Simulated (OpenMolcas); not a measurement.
**CH3NaS (SMILES C[S][Na]) at MP2/MINI**

Aim: the energy change on altering one bond length of CH3NaS at MP2/MINI, from 2 runs. 

The calculation is run with OpenMolcas 26.06.

4 further runs of the same task are left out: 2 that didn't finish, 2 set aside as unsound or not needed.

## 1. The structure to begin with

The species is CH3NaS (6 atoms), meant as a singlet with charge 0. As SMILES, `C[S][Na]`. Geometry: relaxed at PBE0-D4/def2-TZVP.

Bond lengths: C1–S2 1.822 Å, S2–Na3 2.478 Å, C1–H4 1.092 Å, C1–H5 1.092 Å, C1–H6 1.092 Å. Angles: C1–S2–Na3 107.5°, S2–C1–H4 108.5°, S2–C1–H5 112.2°, S2–C1–H6 112.2°, H4–C1–H5 107.6°, H4–C1–H6 107.6°, H5–C1–H6 108.6°.

## 2. Energy and forces at MP2/MINI

run.input reads:

```
* CH3NaS MP2
&gateway
baslib=$CurrDir
coord
6
angstrom
C       -0.413100       0.331700      -0.391900
S       -0.168900      -1.222400       0.527100
Na       2.035300      -1.083000       1.651500
H       -1.385700       0.292700      -0.886900
H        0.344900       0.476700      -1.165000
H       -0.412500       1.204300       0.265200
basis=MINI
group=NoSym
&seward
&scf
prorbitals=1 1
&mbpt2
frozen=7
grdt
&alaska
```

The basis set MINI is read from a file made from the Basis Set Exchange's data (not shown).

On the command line:

```sh
$ export MOLCAS_MEM=1860
$ pymolcas run.input > run.log
```

Log:

```text
--- Start Module: gateway ---

                                              &GATEWAY

                       available to each process: 1.9 GB of memory, 1 thread

 Basis Set     1 Label: C.MINI
 Basis set is read from library:.
 basistype.tbl is not found

 Basis Set     2 Label: S.MINI
 Basis set is read from library:.
 basistype.tbl is not found

 Basis Set     3 Label: NA.MINI
 Basis set is read from library:.
 basistype.tbl is not found

 Basis Set     4 Label: H.MINI
 Basis set is read from library:.
 basistype.tbl is not found

++    Symmetry information:
      ---------------------

                    Character Table for C1

                             E
                    a        1  x, y, xy, Rz, z, xz, Ry, yz, Rx, I
--

++    Basis set information:
      ----------------------

      Basis set label: C.MINI.........

      Electronic valence basis set:
      ------------------
      Associated Effective Charge   6.000000 au
      Associated Actual Charge      6.000000 au
      Nuclear Model: Point charge

      Shell  nPrim  nBasis  Cartesian Spherical Contaminant
         s       6       2        X
         p       3       1        X

      Basis set label: S.MINI.........

      Electronic valence basis set:
      ------------------
      Associated Effective Charge  16.000000 au
      Associated Actual Charge     16.000000 au
      Nuclear Model: Point charge

      Shell  nPrim  nBasis  Cartesian Spherical Contaminant
         s       9       3        X
         p       6       2        X

      Basis set label: NA.MINI.........

      Electronic valence basis set:
      ------------------
      Associated Effective Charge  11.000000 au
      Associated Actual Charge     11.000000 au
      Nuclear Model: Point charge

      Shell  nPrim  nBasis  Cartesian Spherical Contaminant
         s       9       3        X
         p       3       1        X

      Basis set label: H.MINI.........

      Electronic valence basis set:
      ------------------
      Associated Effective Charge   1.000000 au
      Associated Actual Charge      1.000000 au
      Nuclear Model: Point charge

      Shell  nPrim  nBasis  Cartesian Spherical Contaminant
         s       3       1        X
--

++    Molecular structure info:
      -------------------------

                    ************************************************
                    **** Cartesian Coordinates / bohr, angstrom ****
                    ************************************************

     Center  Label                x              y              z                     x              y              z
        1      C1              -0.780646       0.626822      -0.740584             -0.413100       0.331700      -0.391900
        2      S2              -0.319175      -2.310001       0.996075             -0.168900      -1.222400       0.527100
        3      NA3              3.846160      -2.046573       3.120883              2.035300      -1.083000       1.651500
        4      H4              -2.618593       0.553123      -1.675998             -1.385700       0.292700      -0.886900
        5      H5               0.651767       0.900832      -2.201531              0.344900       0.476700      -1.165000
        6      H6              -0.779512       2.275797       0.501155             -0.412500       1.204300       0.265200

                    ***************************************
                    *    InterNuclear Distances / bohr    *
                    ***************************************

               1 C1            2 S2            3 NA3           4 H4            5 H5            6 H6
    1 C1       0.000000
    2 S2       3.442945        0.000000
    3 NA3      6.592821        4.683398        0.000000
    4 H4       2.063609        4.541451        8.459404        0.000000
    5 H5       2.064280        4.634313        6.871640        3.330517        0.000000
    6 H6       2.064228        4.635343        6.851474        3.330139        3.353148        0.000000

                    *******************************************
                    *    InterNuclear Distances / angstrom    *
                    *******************************************

               1 C1            2 S2            3 NA3           4 H4            5 H5            6 H6
    1 C1       0.000000
    2 S2       1.821928        0.000000
    3 NA3      3.488771        2.478347        0.000000
    4 H4       1.092015        2.403232        4.476524        0.000000
    5 H5       1.092370        2.452373        3.636315        1.762434        0.000000
    6 H6       1.092342        2.452918        3.625644        1.762234        1.774409        0.000000

                    **************************************
                    *    Valence Bond Angles / degree    *
                    **************************************
                          Atom centers                 Phi
                      4 H4       1 C1       5 H5       107.58
                      4 H4       1 C1       6 H6       107.56
                      5 H5       1 C1       6 H6       108.62
--

            Nuclear Potential Energy            100.02703925 au

--- Stop Module: gateway /rc=_RC_ALL_IS_WELL_ ---

--- Start Module: seward ---

                                              &SEWARD

                       available to each process: 1.9 GB of memory, 1 thread

               SEWARD will generate:
                  Multipole Moment integrals up to order  2
                  Kinetic Energy integrals
                  Nuclear Attraction integrals (point charge)
                  One-Electron Hamiltonian integrals
                  Velocity integrals
                  Orbital angular momentum around (  0.9442  -1.5664   1.3046 )
                  Velocity quadrupole around (  0.9442  -1.5664   1.3046 )
                  Two-Electron Repulsion integrals

                   Integrals are discarded if absolute value <: 1.00E-14
                   Integral cutoff threshold is set to       <: 1.00E-16

            Nuclear Potential Energy            100.02703925 au

      Basis set specifications :
      Symmetry species         a
      Basis functions           23

--- Stop Module: seward /rc=_RC_ALL_IS_WELL_ ---

--- Start Module: scf ---

                                                &SCF

                       available to each process: 1.9 GB of memory, 1 thread

++    Input section:
      --------------

      Header of the integral files:

      Cartesian coordinates in angstrom:
      -----------------------------------------------------
      No.  Label        X            Y            Z
      -----------------------------------------------------
       1   C1        -0.41310000   0.33170000  -0.39190000
       2   S2        -0.16890000  -1.22240000   0.52710000
       3   NA3        2.03530000  -1.08300000   1.65150000
       4   H4        -1.38570000   0.29270000  -0.88690000
       5   H5         0.34490000   0.47670000  -1.16500000
       6   H6        -0.41250000   1.20430000   0.26520000
      -----------------------------------------------------
      Nuclear repulsion energy =  100.02703925
--

++    Orbital specifications:
      -----------------------

      Symmetry species               1
                                     a
      Frozen orbitals                0
      Occupied orbitals             18
      Secondary orbitals             5
      Deleted orbitals               0
      Total number of orbitals      23
      Number of basis functions     23
--

      Molecular charge                           0.000

++    Optimization specifications:
      ----------------------------

      SCF Algorithm: Conventional
      Minimized density differences are used
      Number of density matrices in core                 5
      Maximum number of NDDO SCF iterations            400
      Maximum number of HF SCF iterations              400
      Threshold for SCF energy change             1.00E-09
      Threshold for density matrix                1.00E-04
      Threshold for Fock matrix                   1.50E-04
      Threshold for linear dependence             1.00E-09
      Threshold at which DIIS is turned on        1.50E-01
      Maximum depth in the DIIS procedure                5
      Maximum depth in the BFGS Hessian update          30
      Threshold at which QNR/C2DIIS is turned on  7.50E-02
      Threshold for Norm(delta) (QNR/C2DIIS)      1.00E-03
      All orbitals punched on: SCFORB
--

      Input vectors read from INPORB
      Orbital file label: *Guess orbitals

++ Convergence information
                                   SCF        iterations: Energy and convergence statistics

Iter     Tot. SCF        One-elec.       Two-elec.     Energy      Max Dij or  Max Fij      DNorm      TNorm      AccCon     Time
         Energy          Energy          Energy        Change      Delta Norm                                                in Sec.
   1  -595.614154713 -1028.785595857   333.144401890   0.00E+00    2.28E-01*   2.80E-01*    9.02E+00   9.23E+01   None         0.
   2  -595.697143487 -1028.882917762   333.158735020  -8.30E-02*   5.63E-02*   3.09E-02*    1.09E+00   9.22E+01   EDIIS        0.
   3  -595.702124459 -1028.483695040   332.754531327  -4.98E-03*   2.43E-02*   6.87E-03*    2.80E-01   9.22E+01   c2DIIS       0.
   4  -595.702579143 -1028.503778031   332.774159634  -4.55E-04*   6.18E-03*   1.66E-03*    4.32E-02   9.22E+01   QNRc2DIIS    0.
   5  -595.702628574 -1028.473779649   332.744111821  -4.94E-05*   4.36E-03*   6.79E-04*    7.67E-03   9.22E+01   QNRc2DIIS    0.
   6  -595.702638034 -1028.462418648   332.732741360  -9.46E-06*   5.72E-04    1.72E-04*    1.41E-03   9.22E+01   QNRc2DIIS    0.
   7  -595.702638438 -1028.461282595   332.731604902  -4.05E-07*   2.96E-04    6.48E-05     2.17E-04   9.22E+01   QNRc2DIIS    0.
   8  -595.702638505 -1028.460956738   332.731278979  -6.68E-08*   1.57E-05    4.62E-06     7.62E-05   9.22E+01   QNRc2DIIS    0.
   9  -595.702638506 -1028.460932876   332.731255116  -2.69E-10    3.15E-06    1.24E-06     4.83E-05   9.22E+01   QNRc2DIIS    0.

       Convergence after   9 Iterations
--

 *****************************************************************************************************************************
 *                                             SCF/KS-DFT Program, Final results                                             *
 *                                                       Final Results                                                       *
 *****************************************************************************************************************************

::    Total SCF energy                               -595.7026385056
      One-electron energy                           -1028.4609328755
      Two-electron energy                             332.7312551156
      Nuclear repulsion energy                        100.0270392544
      Kinetic energy (interpolated)                   594.8640208377
      Virial theorem                                    1.0014097636
      Total spin, S(S+1)                                0.0000000000
      Total spin, S                                     0.0000000000
      Max non-diagonal density matrix element           0.0000054921
      Max non-diagonal Fock matrix element              0.0000005047

      All orbitals with orbital energies smaller than  E(LUMO)+0.5 are printed

++    Molecular orbitals:
      -------------------

      Title: SCF orbitals

      Molecular orbitals for symmetry species 1: a

          Orbital            1         2         3         4         5         6         7         8         9        10
          Energy          -91.1004  -40.2054  -11.2359   -8.7385   -6.3868   -6.3836   -6.3821   -2.8117   -1.5072   -1.5068
          Occ. No.          2.0000    2.0000    2.0000    2.0000    2.0000    2.0000    2.0000    2.0000    2.0000    2.0000

          Orbital           11        12        13        14        15        16        17        18        19        20
          Energy           -1.5059   -0.9665   -0.7503   -0.5510   -0.5494   -0.4077   -0.2563   -0.2537    0.0276    0.3790
          Occ. No.          2.0000    2.0000    2.0000    2.0000    2.0000    2.0000    2.0000    2.0000    0.0000    0.0000

--

++    Molecular charges:
      ------------------

      Mulliken charges per centre and basis function type
      ---------------------------------------------------

                C1      S2      NA3     H4      H5      H6
      1s       3.3563  5.8680  4.2120  0.8086  0.8414  0.8419
      2px      1.1423  3.8066  1.9989  0.0000  0.0000  0.0000
      2pz      1.1313  3.6665  1.9997  0.0000  0.0000  0.0000
      2py      1.1450  3.1816  1.9999  0.0000  0.0000  0.0000
      Total    6.7748 16.5227 10.2106  0.8086  0.8414  0.8419

      N-E     -0.7748 -0.5227  0.7894  0.1914  0.1586  0.1581

      Total electronic charge=   36.000000

      Total            charge=   -0.000000
--

++    Molecular properties:
      ---------------------

      Charge (e):
                      =   -0.0000
      Dipole Moment (debye):
      Origin of the operator (angstrom)=    0.4997   -0.8289    0.6904
                   X=  8.3819E+00               Y=  4.5664E-01               Z=  4.3136E+00           Total=  9.4378E+00
      Quadrupole Moment (debye*angstrom):
      Origin of the operator (angstrom)=    0.4997   -0.8289    0.6904
                  XX= -2.0692E+01              XY= -2.4547E+00              XZ=  6.0842E+00              YY= -3.0047E+01
                  YZ= -1.1184E+00              ZZ= -2.5762E+01
      In traceless form (debye*angstrom)
                  XX=  7.2122E+00              XY= -3.6821E+00              XZ=  9.1264E+00              YY= -6.8194E+00
                  YZ= -1.6776E+00              ZZ= -3.9287E-01
--

--- Stop Module: scf /rc=_RC_ALL_IS_WELL_ ---

--- Start Module: mbpt2 ---

                                               &MBPT2

                       available to each process: 1.9 GB of memory, 1 thread

WARNING!
Default frozen orbitals as non valence orbitals is overwritten by user input.
Default values:   8

      Cartesian coordinates in angstrom:
      -----------------------------------------------------
      No.  Label        X            Y            Z
      -----------------------------------------------------
       1   C1        -0.41310000   0.33170000  -0.39190000
       2   S2        -0.16890000  -1.22240000   0.52710000
       3   NA3        2.03530000  -1.08300000   1.65150000
       4   H4        -1.38570000   0.29270000  -0.88690000
       5   H5         0.34490000   0.47670000  -1.16500000
       6   H6        -0.41250000   1.20430000   0.26520000
      -----------------------------------------------------
      Nuclear repulsion energy =  100.02703925

      Contents of RUNFILE file:
      -------------------------

      Symmetry species                           1
                                                 a
      Number of basis functions                 23
      Frozen occupied orbitals                   7
      Active occupied orbitals                  11
      Active external orbitals                   5
      Deleted external orbitals                  0

      Reference numbers of frozen occupied orbitals according to the original input sequence
      symmetry species 1                        1  2  3  4  5  6  7

      Energies of the active occupied orbitals

      symmetry species 1                    -2.811719     -1.507156     -1.506848     -1.505901     -0.966452
                                            -0.750342     -0.551021     -0.549381     -0.407700     -0.256274
                                            -0.253652

      Energies of the active external orbitals

      symmetry species 1                     0.027643      0.379048      0.538384      0.542097      0.543881

      ********************************************************************************************************
      *                                               Results                                                *
      ********************************************************************************************************

 Conventional algorithm used...

       SCF energy                           =     -595.7026385056 a.u.
       Second-order correlation energy      =       -0.0625786289 a.u.

       Total energy                         =     -595.7652171345 a.u.
       Reference weight ( Cref**2 )         =        0.96816

::    Total MBPT2 energy                             -595.7652171345

++    Molecular properties:
      ---------------------

      Charge (e):
                      =   -0.0000
      Dipole Moment (debye):
      Origin of the operator (angstrom)=    0.4997   -0.8289    0.6904
                   X=  7.7563E+00               Y=  4.5637E-01               Z=  3.9749E+00           Total=  8.7274E+00
      Quadrupole Moment (debye*angstrom):
      Origin of the operator (angstrom)=    0.4997   -0.8289    0.6904
                  XX= -2.1544E+01              XY= -2.2626E+00              XZ=  5.7622E+00              YY= -3.0286E+01
                  YZ= -1.1136E+00              ZZ= -2.6376E+01
      In traceless form (debye*angstrom)
                  XX=  6.7868E+00              XY= -3.3939E+00              XZ=  8.6433E+00              YY= -6.3258E+00
                  YZ= -1.6705E+00              ZZ= -4.6103E-01
--

       Zeroth-order energy (E0)             =     -262.9713833900 a.u.

       Shanks-type energy S1(E)             =     -595.7652289062 a.u.

       Data processing and timing information:

       Section                                              time(sec)
                                                          CPU  Elapsed

      Input data processing                              0.03      0.03
      Transformation of integrals                        0.00      0.01
      MBPT2 calculations (BJAI)                          0.05      0.08
      Total MBPT2 calculations                           0.08      0.12

--- Stop Module: mbpt2 /rc=_RC_ALL_IS_WELL_ ---

--- Start Module: alaska ---

                                              &ALASKA

                       available to each process: 1.9 GB of memory, 1 thread

                     Threshold for contributions to the gradient: 1.000E-07

                    ********************************************
                    * Symmetry Adapted Cartesian Displacements *
                    ********************************************

           Irreducible representation : a
           Basis function(s) of irrep: x, y, xy, Rz, z, xz, Ry, yz, Rx, I

 Basis Label        Type   Center Phase
   1   C1           x         1     1
   2   C1           y         1     1
   3   C1           z         1     1
   4   S2           x         2     1
   5   S2           y         2     1
   6   S2           z         2     1
   7   NA3          x         3     1
   8   NA3          y         3     1
   9   NA3          z         3     1
  10   H4           x         4     1
  11   H4           y         4     1
  12   H4           z         4     1
  13   H5           x         5     1
  14   H5           y         5     1
  15   H5           z         5     1
  16   H6           x         6     1
  17   H6           y         6     1
  18   H6           z         6     1

                     No automatic utilization of translational and rotational invariance of the energy is employed.

 Conventional ERI gradients!

 **************************************************
 *              Molecular gradients               *
 **************************************************

  Irreducible representation: a
 ------------------------------------------------------------------------------------------
                              X                       Y                       Z
 ------------------------------------------------------------------------------------------
  C1               -1.34432685191623E-02    3.22875850754603E-02   -2.35973707133126E-02
  S2               -9.71178993515842E-04    5.80459983942729E-02   -2.99328085978454E-02
  NA3              -5.80113748976530E-03   -1.13270058124892E-03   -2.55892416112058E-03
  H4                7.01989614839054E-02   -2.94703434878643E-03    3.86751262677923E-02
  H5               -5.13277401651332E-02   -1.78337613282559E-02    5.84232266490319E-02
  H6                1.34436368365928E-03   -6.84200872114367E-02   -4.10092494445481E-02
 ------------------------------------------------------------------------------------------

--- Stop Module: alaska /rc=_RC_ALL_IS_WELL_ ---

.##################.
.# Happy landing! #.
.##################.

    Timing: Wall=1.90 User=1.47 System=0.43
```

Run time: 2.2 s. Hardware: 1 thread of Arm Neoverse V1, shared host; peak memory 0.37 GiB.

[end of part 1 of 2]
